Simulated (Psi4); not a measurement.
**HF/STO-3G run of AlH3 (SMILES [AlH3])**

Aim: the vertical singlet–triplet gap of AlH3 at HF/STO-3G, from 2 runs. 

The calculation is run with Psi4 1.11.

## (1) The structure to begin with

The species is AlH3 (4 atoms), meant as a singlet with charge 0. As SMILES, `[AlH3]`. Geometry: relaxed at PBE0-D4/def2-TZVP.

Bond lengths: Al1–H2 1.586 Å, Al1–H3 1.586 Å, Al1–H4 1.586 Å. Angles: H2–Al1–H3 120.0°, H2–Al1–H4 120.0°, H3–Al1–H4 120.0°.

## (2) Energy and forces at HF/STO-3G

Contents of input.json:

```json
{
  "schema_name": "qcschema_input",
  "schema_version": 1,
  "molecule": {
    "schema_name": "qcschema_molecule",
    "schema_version": 2,
    "symbols": ["Al", "H", "H", "H"],
    "geometry": [0.02588925, -0.02796795, -0.0096376, 1.19657458, 1.26781726, 2.42565245, -2.53374479, -1.57225214, 0.19861022, 1.41616076, 0.21864131, -2.65298651],
    "molecular_charge": 0,
    "molecular_multiplicity": 1,
    "fix_symmetry": "c1",
    "fix_com": true,
    "fix_orientation": true
  },
  "driver": "gradient",
  "model": {
    "method": "hf",
    "basis": "STO-3G"
  },
  "keywords": {
    "reference": "rhf",
    "puream": true,
    "e_convergence": 1e-09,
    "d_convergence": 1e-08,
    "scf_type": "pk",
    "scf_properties": ["QUADRUPOLE", "DIPOLE", "MULLIKEN_CHARGES"]
  }
}
```

Run with:

```console
$ psi4 --qcschema input.json -n 1 --memory 2200MB
```

stdout (excerpt; [...] marks lines left out):

```text
[...]
  Running in c1 symmetry.
[...]
  Nuclear repulsion =   13.592190812029287
[...]
  Multiplicity = 1
[...]
  Nalpha       = 8
  Nbeta        = 8
[...]
    Number of basis functions: 12
[...]
   @RHF iter   1:  -240.69409372978609   -1.42875e+00   1.23921e-02 ADIIS/DIIS
[...]
   @RHF iter   7:  -240.71295792462240   -1.42109e-12   2.41557e-09 DIIS
[...]
    Orbital Energies [Eh]
    ---------------------
    Doubly Occupied:
       1A    -57.788105     2A     -4.714830     3A     -2.942744
       4A     -2.941433     5A     -2.941433     6A     -0.498638
       7A     -0.336114     8A     -0.336095
[...]
  @RHF Final Energy:  -240.71295792462240
   => Energetics <=
    Nuclear Repulsion Energy =             13.5921908120292869
    One-Electron Energy =                -363.6115140799736309
    Two-Electron Energy =                 109.3063653433219287
    Total Energy =                       -240.7129579246224012
[...]
 Multipole Moments:
 ------------------------------------------------------------------------------------
     Multipole            Electronic (a.u.)      Nuclear  (a.u.)        Total (a.u.)
 ------------------------------------------------------------------------------------
 L = 1.  Multiply by 2.5417464519 to convert [e a0] to [Debye]
 Dipole X            :         -0.4160698            0.4155508           -0.0005190
 Dipole Y            :          0.4501297           -0.4493769            0.0007528
 Dipole Z            :          0.1539385           -0.1540126           -0.0000741
 Magnitude           :                                                    0.0009173
 L = 2.  Multiply by 1.3450342976 to convert [e a0^2] to [Debye ang]
 Quadrupole XX       :        -20.1261197            9.8658780          -10.2602417
 Quadrupole XY       :         -7.8773933            5.8009419           -2.0764514
[...]
  Mulliken Charges: (a.u.)
   Center  Symbol    Alpha    Beta     Spin     Total
       1    AL     6.07856  6.07856  0.00000  0.84288
       2     H     0.64048  0.64048  0.00000 -0.28096
       3     H     0.64048  0.64048  0.00000 -0.28096
       4     H     0.64048  0.64048  0.00000 -0.28097
   Total alpha =  8.00000, Total beta =  8.00000, Total charge =  0.00000
[...]
  -Total Gradient:
     Atom            X                  Y                   Z
    ------   -----------------  -----------------  -----------------
       1       -0.000066902510     0.000069777533     0.000009856043
       2        0.018327444342     0.020259256421     0.038105140572
       3       -0.040031192768    -0.024173356747     0.003258338004
       4        0.021770650936     0.003844322792    -0.041373334619
[...]
```

The result, in JSON:

```text
{
 "driver": "gradient",
 "model": {
  "method": "hf",
  "basis": "STO-3G"
 },
 "success": true,
 "return_result": [-6.690250988952359e-05, 6.977753329029737e-05, 9.856043051072183e-06, 0.018327444342105884, 0.0202592564213757, 0.03810514057166678, -0.040031192768220425, -0.02417335674669363, 0.0032583380044917468, 0.02177065093604927, 0.003844322791993513, -0.04137333461920992],
 "properties": {
  "calcinfo_nbasis": 12,
  "calcinfo_nmo": 12,
  "calcinfo_nalpha": 8,
  "calcinfo_nbeta": 8,
  "calcinfo_natom": 4,
  "nuclear_repulsion_energy": 13.592190812029287,
  "return_energy": -240.7129579246224,
  "return_gradient": [-6.690250988952359e-05, 6.977753329029737e-05, 9.856043051072183e-06, 0.018327444342105884, 0.0202592564213757, 0.03810514057166678, -0.040031192768220425, -0.02417335674669363, 0.0032583380044917468, 0.02177065093604927, 0.003844322791993513, -0.04137333461920992],
  "scf_one_electron_energy": -363.61151407997363,
  "scf_two_electron_energy": 109.30636534332193,
  "scf_dipole_moment": [-0.000518969059627894, 0.0007527516818229829, -7.412639600068438e-05],
  "scf_total_energy": -240.7129579246224,
  "scf_total_gradient": [-6.690250988952359e-05, 6.977753329029737e-05, 9.856043051072183e-06, 0.018327444342105884, 0.0202592564213757, 0.03810514057166678, -0.040031192768220425, -0.02417335674669363, 0.0032583380044917468, 0.02177065093604927, 0.003844322791993513, -0.04137333461920992],
  "scf_iterations": 7
 }
}
```

Run time: 3 s. Hardware: 1 thread of Intel Xeon Platinum 8259CL at 2.50GHz (Skylake/Cascade Lake), shared host; peak memory 0.18 GiB.

## (3) The triplet at the same level

Contents of alh3.py:

```python
import psi4

psi4.set_memory('2200 MB')
psi4.set_num_threads(1)
psi4.set_output_file('alh3.out', False)

geom = psi4.geometry("""
0 3
Al     0.02588925    -0.02796795    -0.00963760
H      1.19657458     1.26781726     2.42565245
H     -2.53374479    -1.57225214     0.19861022
H      1.41616076     0.21864131    -2.65298651
units bohr
symmetry c1
no_reorient
no_com
""")

psi4.set_options({
    'reference': 'uhf',
    'puream': True,
    'e_convergence': 1e-09,
    'd_convergence': 1e-08,
    'scf_type': 'pk',
    'maxiter': 100,
})

E, wfn = psi4.gradient('hf/STO-3G', return_wfn=True)
psi4.oeprop(wfn, 'DIPOLE', 'WIBERG_LOWDIN_INDICES', 'LOWDIN_CHARGES', title='HF')
print('gradient / Eh bohr^-1')
print(E.np.round(6))
print(f'energy = {wfn.energy():.10f} Eh')
```

Run with:

```console
$ python alh3.py
```

alh3.out (excerpt; [...] marks lines left out):

```text
[...]
  Running in c1 symmetry.
[...]
  Nuclear repulsion =   13.592190812029287
[...]
  Multiplicity = 3
[...]
  Nalpha       = 9
  Nbeta        = 7
[...]
    Number of basis functions: 12
[...]
   @UHF iter   1:  -240.38415088433760   -1.11881e+00   8.23640e-03 DIIS/ADIIS
[...]
   @UHF iter  21:  -240.40505327216798   -2.13447e-11   6.78552e-09 DIIS
[...]
   @S^2 Observed:                2.004034119E+00
[...]
    Orbital Energies [Eh]
    ---------------------
    Alpha Occupied:
       1A    -57.647680     2A     -4.608355     3A     -2.862858
       4A     -2.835739     5A     -2.829562     6A     -0.658044
       7A     -0.414008     8A     -0.305668     9A     -0.025208
    Alpha Virtual:
      10A      0.372273    11A      0.666199    12A      0.704004
    Beta Occupied:
       1A    -57.635471     2A     -4.586937     3A     -2.820382
       4A     -2.816921     5A     -2.792862     6A     -0.391567
[...]
  @UHF Final Energy:  -240.40505327216798
   => Energetics <=
    Nuclear Repulsion Energy =             13.5921908120292869
    One-Electron Energy =                -364.4812225008298583
    Two-Electron Energy =                 110.4839784166325956
    Total Energy =                       -240.4050532721679758
  UHF NO Occupations:
  HONO-2 :    7  A 1.9981259
  HONO-1 :    8  A 1.0000000
[...]
  -Total Gradient:
     Atom            X                  Y                   Z
    ------   -----------------  -----------------  -----------------
       1        0.054601500235     0.009245610807    -0.103427809770
       2        0.000261570539     0.011790548169     0.049045935079
       3       -0.039501266587    -0.018480115185     0.025318421053
       4       -0.015361804186    -0.002556043792     0.029063453638
[...]
 Multipole Moments:
 ------------------------------------------------------------------------------------
     Multipole            Electronic (a.u.)      Nuclear  (a.u.)        Total (a.u.)
 ------------------------------------------------------------------------------------
 L = 1.  Multiply by 2.5417464519 to convert [e a0] to [Debye]
 Dipole X            :          0.1564942            0.4155508            0.5720450
 Dipole Y            :          0.5490039           -0.4493769            0.0996270
 Dipole Z            :         -0.9327778           -0.1540126           -1.0867904
 Magnitude           :                                                    1.2321827
[...]
```

Standard output:

```text
gradient / Eh bohr^-1
[[ 0.054602  0.009246 -0.103428]
 [ 0.000262  0.011791  0.049046]
 [-0.039501 -0.01848   0.025318]
 [-0.015362 -0.002556  0.029063]]
energy = -240.4050532722 Eh
```

Run time: 2.9 s. Hardware: 1 thread of Intel Xeon Platinum 8259CL at 2.50GHz (Skylake/Cascade Lake), shared host; peak memory 0.18 GiB.

## (4) Summary of results

At HF/STO-3G:

```
                                        quantity          value
                           singlet: total energy  -240.71296 Eh
                          singlet: dipole moment         0.00 D
                            singlet: HOMO energy       -9.15 eV
                            singlet: LUMO energy        8.83 eV
                          singlet: HOMO–LUMO gap       17.98 eV
               singlet: largest force on an atom     2.412 eV/Å
                           triplet: total energy  -240.40505 Eh
                          triplet: dipole moment         3.13 D
     triplet: HOMO energy (highest over α and β)       -0.69 eV
      triplet: LUMO energy (lowest over α and β)        0.52 eV
                                   triplet: ⟨S²⟩          2.004
               triplet: largest force on an atom     6.033 eV/Å
vertical energy of the triplet above the singlet       8.379 eV
```

**Reading.** At this shape the triplet lies 8.38 eV (808 kJ/mol) above the singlet. The largest force (singlet) is 2.41 eV/Å: the shape isn't a stationary point for this species at this level. In a minimal basis such a difference can be off by several eV, whatever the method. Mulliken charges (singlet) run from -0.28 on H4 to +0.84 on Al1; they depend strongly on the basis.
